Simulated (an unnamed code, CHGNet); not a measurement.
## How the equilibrium volume per atom of chalcopyrite ZnSiP2 moves with the method

No measured value is used here.

```
level (code)            value (Å³/atom)
----------------------  ---------------
CHGNet-r²SCAN (CHGNet)            18.97
LDA (unnamed code)                      18.26
PBE (unnamed code)                      19.34
PBEsol (unnamed code)                   18.71
RPBE (unnamed code)                     19.83
PBE-D3(BJ) (unnamed code)               18.66
PBE-D4 (unnamed code)                   18.68
rVV10 (unnamed code)                    19.53
r²SCAN (unnamed code)                   18.92
r²SCAN-D4 (unnamed code)                18.71
r²SCAN+rVV10 (unnamed code)             18.77
```

Cutoffs differ between the levels. The unnamed code's density-functional and Hartree–Fock values are scalar-relativistic unless marked +SOC, with PAW data made under PBE.

Machine-learned potentials (CHGNet-r²SCAN) are trained on DFT data, which may include these solids.

The unnamed code is a program for electronic structure.
